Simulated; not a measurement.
# Iodine, solid I2 (Cmce) under r²SCAN: convergence with the plane-wave cutoff, part 2 of 2

How high must the plane-wave cutoff be for energy and pressure to settle? The geometry was relaxed under r²SCAN beforehand and stays fixed; 9 values are run, from 150 to 800 eV. Wanted are the values from which on the energy stays within 10 and 1 meV/atom, and the pressure within 0.5 GPa, of the last run. Within the series other settings stay, but some runs also write fields, which adds to their time. Spin polarisation is left out.

DFT r²SCAN, plane waves with PAW, scalar-relativistic. The steps go on from the part before.

## (7) Run at 350 eV

The run at 350 eV.

Input file input.yaml:

```yaml
crystal:
  lattice:
    - [3.8700618714, -2.3126027455, 0.0]
    - [3.8700618714, 2.3126027455, 0.0]
    - [0.0, 0.0, 9.8887364343]
  atoms:
    - { symbol: I, position: [0.8457316503, 0.1542683497, 0.1200270611] }
    - { symbol: I, position: [0.6542683497, 0.3457316503, 0.6200270611] }
    - { symbol: I, position: [0.1542683497, 0.8457316503, 0.8799729389] }
    - { symbol: I, position: [0.3457316503, 0.6542683497, 0.3799729389] }
hamiltonian:
  xc: r2scan
  pseudopotentials:
    kind: paw
    paw:
      I: "pseudopotentials/I.paw"
basis:
  ecutwfc: 350
  fft_grid_basis: typed
kpoints:
  mp_grid: { grid: [8, 8, 4], shift: [0, 0, 0] }
magnetization:
  spin_polarized: false
scf:
  occupations: { method: fermi_dirac, width: 0.05 }
  lower_state_search: "off"
output:
  stress: true
```

On the command line:

```
dft run input.yaml --threads 2 --pin off --max-ram 5120MiB --backend cpu --events-out ev --progress --plain --runs-dir out
```

Output (excerpt; [...] marks lines left out):

```text
Warning: basis.ecutwfc = 350 eV is below the records' recommended 500 eV, and the density's cutoff is lower with it unless basis.ecutrho_ratio is high enough to keep the records' density cutoff: compare with a run at a higher cutoff
Warning: RAYON_NUM_THREADS=2 ignored (pool sized by the plan → 2); use --threads N
[...]
Pseudopotentials: kind: paw
Pseudopotential: I, paw, valence charge 17, recommended cutoff 500 eV (meta_gga), <dir>
Functional definition: r2SCAN
[...]
Crystal: 4 atoms, lattice volume = 177.007 Å³
Basis set: ecut = 350 eV, 2631 PW (Γ), exchange–correlation on 120×120×256 points (64 copies of the dense FFT grid, shifted against one another)
Bands: 39, of which v1, the nominal top of the filled ones, is band 34 counted from 1 (33 counted from 0)
Symmetry: 8 space group operations
Space group: Cmce (ITA 64), of the structure as read, at distance tolerance 5.6e-5 Å
k-points: 63 of 256
[...]
SCF iter   1: F=-30112.061499 eV  HF=-30112.061930 eV  |F-HF|=4.31e-4  |Δ(HF+E_count)|=         —  Δρ=3.00e-3  dr2=1.68e-2  dr2_τ=6.07e-3  ethr=1.77e-3  ⟨swp⟩=9.0  Hψ=11536  notcnv=0
[...]
SCF iter   7: F=-30112.065937 eV  HF=-30112.065937 eV  |F-HF|=4.17e-9  |Δ(HF+E_count)|=   1.40e-7  Δρ=2.78e-6  dr2=1.05e-8  dr2_τ=1.78e-10  ethr=1.47e-10  ⟨swp⟩=6.0  Hψ=8978  notcnv=0
[...]
SCF converged after 7 iterations
Free energy (F): -30112.065937 eV
[...]
E sigma→0 (E₀):  -30112.065937 eV
Entropy (-TS):   -0.000001 eV (-0.000 meV/atom)
Fermi energy:    4.773442 eV
[...]
--- Stress (GPa, compression-positive) ---
        0.003385       0.000000       0.000000
        0.000000      -0.012140       0.000000
        0.000000       0.000000      -0.047922
  P = ⅓ Tr σ = -0.0189 GPa (-0.189 kbar)
```

Run time: 11 s. Hardware: 2 threads of Intel Xeon Platinum 8375C at 2.90GHz (Ice Lake), shared host; peak memory 0.77 GiB.

## (8) Run at 420 eV

The run at 420 eV.

Edit input.yaml of step 7 so:

```diff
@@ -17,3 +17,3 @@
 basis:
-  ecutwfc: 350
+  ecutwfc: 420
   fft_grid_basis: typed
```

On the command line:

```
dft run input.yaml --threads 2 --pin off --max-ram 5120MiB --backend cpu --events-out ev --progress --plain --runs-dir out
```

Output (excerpt; [...] marks lines left out):

```text
Warning: basis.ecutwfc = 420 eV is below the records' recommended 500 eV, and the density's cutoff is lower with it unless basis.ecutrho_ratio is high enough to keep the records' density cutoff: compare with a run at a higher cutoff
Warning: RAYON_NUM_THREADS=2 ignored (pool sized by the plan → 2); use --threads N
[...]
[... 3 set-up lines as earlier in the session ...]
[...]
Crystal: 4 atoms, lattice volume = 177.007 Å³
Basis set: ecut = 420 eV, 3479 PW (Γ), exchange–correlation on 128×128×288 points (64 copies of the dense FFT grid, shifted against one another)
Bands: 39, of which v1, the nominal top of the filled ones, is band 34 counted from 1 (33 counted from 0)
[... 2 set-up lines as earlier in the session ...]
k-points: 63 of 256
[...]
SCF iter   1: F=-30112.079824 eV  HF=-30112.080079 eV  |F-HF|=2.55e-4  |Δ(HF+E_count)|=         —  Δρ=2.94e-3  dr2=1.64e-2  dr2_τ=6.13e-3  ethr=1.77e-3  ⟨swp⟩=9.2  Hψ=11629  notcnv=0
[...]
SCF iter   7: F=-30112.084263 eV  HF=-30112.084263 eV  |F-HF|=4.82e-9  |Δ(HF+E_count)|=   1.59e-7  Δρ=2.88e-6  dr2=1.11e-8  dr2_τ=1.84e-10  ethr=1.47e-10  ⟨swp⟩=6.0  Hψ=9055  notcnv=0
[...]
SCF converged after 7 iterations
Free energy (F): -30112.084263 eV
[...]
E sigma→0 (E₀):  -30112.084262 eV
Entropy (-TS):   -0.000001 eV (-0.000 meV/atom)
Fermi energy:    4.773178 eV
[...]
--- Stress (GPa, compression-positive) ---
        0.012420       0.000000       0.000000
        0.000000      -0.009846       0.000000
        0.000000       0.000000      -0.047949
  P = ⅓ Tr σ = -0.0151 GPa (-0.151 kbar)
```

Wall time 13 s (2 threads of Intel Xeon Platinum 8375C at 2.90GHz (Ice Lake), shared host); peak memory 0.92 GiB.

## (9) Run at 500 eV

The run at 500 eV.

Edit input.yaml of step 8 so:

```diff
@@ -17,3 +17,3 @@
 basis:
-  ecutwfc: 420
+  ecutwfc: 500
   fft_grid_basis: typed
```

On the command line:

```
dft run input.yaml --threads 2 --pin off --max-ram 5120MiB --backend cpu --events-out ev --progress --plain --runs-dir out
```

Output (excerpt; [...] marks lines left out):

```text
Warning: RAYON_NUM_THREADS=2 ignored (pool sized by the plan → 2); use --threads N
[...]
[... 3 set-up lines as earlier in the session ...]
[...]
Crystal: 4 atoms, lattice volume = 177.007 Å³
Basis set: ecut = 500 eV, 4507 PW (Γ), exchange–correlation on 144×144×300 points (64 copies of the dense FFT grid, shifted against one another)
Bands: 39, of which v1, the nominal top of the filled ones, is band 34 counted from 1 (33 counted from 0)
[... 2 set-up lines as earlier in the session ...]
k-points: 63 of 256
[...]
SCF iter   1: F=-30112.088510 eV  HF=-30112.088907 eV  |F-HF|=3.97e-4  |Δ(HF+E_count)|=         —  Δρ=2.95e-3  dr2=1.65e-2  dr2_τ=6.21e-3  ethr=1.77e-3  ⟨swp⟩=9.1  Hψ=11626  notcnv=0
[...]
SCF iter   7: F=-30112.092915 eV  HF=-30112.092915 eV  |F-HF|=3.93e-9  |Δ(HF+E_count)|=   1.61e-7  Δρ=2.73e-6  dr2=1.01e-8  dr2_τ=1.71e-10  ethr=1.47e-10  ⟨swp⟩=6.0  Hψ=9066  notcnv=0
[...]
SCF converged after 7 iterations
Free energy (F): -30112.092915 eV
[...]
E sigma→0 (E₀):  -30112.092914 eV
Entropy (-TS):   -0.000001 eV (-0.000 meV/atom)
Fermi energy:    4.772989 eV
[...]
--- Stress (GPa, compression-positive) ---
        0.010813       0.000000       0.000000
        0.000000      -0.010290       0.000000
        0.000000       0.000000      -0.049009
  P = ⅓ Tr σ = -0.0162 GPa (-0.162 kbar)
```

It took 16 s on 2 threads of Intel Xeon Platinum 8375C at 2.90GHz (Ice Lake), shared host; peak memory 1.1 GiB.

## (10) Run at 600 eV

The run at 600 eV.

Edit input.yaml of step 9 so:

```diff
@@ -17,3 +17,3 @@
 basis:
-  ecutwfc: 500
+  ecutwfc: 600
   fft_grid_basis: typed
@@ -28 +28,5 @@
   stress: true
+  write_density: true
+  write_potential: true
+  elf: true
+  volumetric_format: npy
```

On the command line:

```
dft run input.yaml --threads 2 --pin off --max-ram 5120MiB --backend cpu --events-out ev --progress --plain --runs-dir out
```

Output (excerpt; [...] marks lines left out):

```text
Warning: RAYON_NUM_THREADS=2 ignored (pool sized by the plan → 2); use --threads N
[...]
[... 3 set-up lines as earlier in the session ...]
[...]
Crystal: 4 atoms, lattice volume = 177.007 Å³
Basis set: ecut = 600 eV, 5885 PW (Γ), exchange–correlation on 160×160×320 points (64 copies of the dense FFT grid, shifted against one another)
Bands: 41, of which v1, the nominal top of the filled ones, is band 34 counted from 1 (33 counted from 0)
[... 2 set-up lines as earlier in the session ...]
k-points: 63 of 256
[...]
SCF iter   1: F=-30112.091994 eV  HF=-30112.092283 eV  |F-HF|=2.89e-4  |Δ(HF+E_count)|=         —  Δρ=2.97e-3  dr2=1.64e-2  dr2_τ=6.29e-3  ethr=1.77e-3  ⟨swp⟩=9.0  Hψ=12605  notcnv=0  defer=27
[...]
SCF iter   7: F=-30112.096412 eV  HF=-30112.096412 eV  |F-HF|=4.95e-9  |Δ(HF+E_count)|=   1.76e-7  Δρ=2.49e-6  dr2=8.46e-9  dr2_τ=1.38e-10  ethr=1.47e-10  ⟨swp⟩=19.3  Hψ=20540  notcnv=0
[...]
SCF converged after 7 iterations
Free energy (F): -30112.096412 eV
[...]
E sigma→0 (E₀):  -30112.096412 eV
Entropy (-TS):   -0.000001 eV (-0.000 meV/atom)
Fermi energy:    4.772831 eV
[...]
--- Stress (GPa, compression-positive) ---
        0.008069       0.000000       0.000000
        0.000000      -0.011752       0.000000
        0.000000       0.000000      -0.050834
  P = ⅓ Tr σ = -0.0182 GPa (-0.182 kbar)
--- Band table (eV; the first three rows and the last of 63) ---
[...]
```

Run time: 28 s. Hardware: 2 threads of Intel Xeon Platinum 8375C at 2.90GHz (Ice Lake), shared host; peak memory 1.3 GiB.

## (11) Run at 800 eV

The run at 800 eV.

Edit input.yaml of step 10 so:

```diff
@@ -17,3 +17,3 @@
 basis:
-  ecutwfc: 600
+  ecutwfc: 800
   fft_grid_basis: typed
@@ -28,5 +28 @@
   stress: true
-  write_density: true
-  write_potential: true
-  elf: true
-  volumetric_format: npy
```

On the command line:

```
dft run input.yaml --threads 2 --pin off --max-ram 5120MiB --backend cpu --events-out ev --progress --plain --runs-dir out
```

Output (excerpt; [...] marks lines left out):

```text
Warning: RAYON_NUM_THREADS=2 ignored (pool sized by the plan → 2); use --threads N
[...]
[... 3 set-up lines as earlier in the session ...]
[...]
Crystal: 4 atoms, lattice volume = 177.007 Å³
Basis set: ecut = 800 eV, 9107 PW (Γ), exchange–correlation on 180×180×384 points (64 copies of the dense FFT grid, shifted against one another)
Bands: 39, of which v1, the nominal top of the filled ones, is band 34 counted from 1 (33 counted from 0)
[... 2 set-up lines as earlier in the session ...]
k-points: 63 of 256
[...]
SCF iter   1: F=-30112.095130 eV  HF=-30112.095642 eV  |F-HF|=5.12e-4  |Δ(HF+E_count)|=         —  Δρ=2.98e-3  dr2=1.65e-2  dr2_τ=6.37e-3  ethr=1.77e-3  ⟨swp⟩=9.1  Hψ=11638  notcnv=0
[...]
SCF iter   7: F=-30112.099558 eV  HF=-30112.099558 eV  |F-HF|=3.81e-9  |Δ(HF+E_count)|=   1.59e-7  Δρ=2.71e-6  dr2=9.90e-9  dr2_τ=1.67e-10  ethr=1.47e-10  ⟨swp⟩=6.0  Hψ=9091  notcnv=0
[...]
SCF converged after 7 iterations
Free energy (F): -30112.099558 eV
[...]
E sigma→0 (E₀):  -30112.099558 eV
Entropy (-TS):   -0.000001 eV (-0.000 meV/atom)
Fermi energy:    4.772808 eV
[...]
--- Stress (GPa, compression-positive) ---
        0.009440       0.000000       0.000000
        0.000000      -0.011764       0.000000
        0.000000       0.000000      -0.050792
  P = ⅓ Tr σ = -0.0177 GPa (-0.177 kbar)
```

Run time: 32 s. Hardware: 2 threads of Intel Xeon Platinum 8375C at 2.90GHz (Ice Lake), shared host; peak memory 1.8 GiB.

## (12) Convergence table

Differences are taken from the run at 800 eV.

| cutoff (eV) | plane waves at Γ | E(σ → 0) (meV/atom) | P (GPa) | SCF cycles | CPU time |
| --- | --- | --- | --- | --- | --- |
| 150 | 741 | 80242.95 | 8.07 | 8 | 7.1 s |
| 200 | 1143 | 9515.07 | 0.06 | 7 | 9.5 s |
| 250 | 1557 | 1058.70 | -0.16 | 7 | 14 s |
| 300 | 2091 | 91.00 | -0.03 | 6 | 16 s |
| 350 | 2631 | 8.41 | -0.02 | 7 | 21 s |
| 420 | 3479 | 3.82 | -0.02 | 7 | 25 s |
| 500 | 4507 | 1.66 | -0.02 | 7 | 31 s |
| 600 | 5885 | 0.79 | -0.02 | 7 | 54 s |
| 800 | 9107 | 0.00 | -0.02 | 7 | 63 s |

## (13) Outcome

This closing draws on all 2 parts.

| quantity | value |
| --- | --- |
| E(σ → 0) stays within 10 meV/atom of 800 eV | from 350 eV on |
| E(σ → 0) stays within 1 meV/atom | from 600 eV on |
| pressure stays within 0.5 GPa | from 200 eV on |
| pressure at 800 eV | -0.02 GPa |
| CPU time, dearest over cheapest | 8.9 |
| run at the usual settings (mesh 8×8×3 against the series' 8×8×4, 500 eV) | +1.6 meV/atom from 800 eV, -0.02 GPa |

At 150 eV the energy differs by +80243 meV/atom and the pressure by +8.1 GPa. Each step up in cutoff lowers the energy. Total energies within 1 meV/atom need 600 eV; differences between like structures often settle sooner. The cell taken over is 8 % larger than the measured one (41.15 Å³/atom, COD).
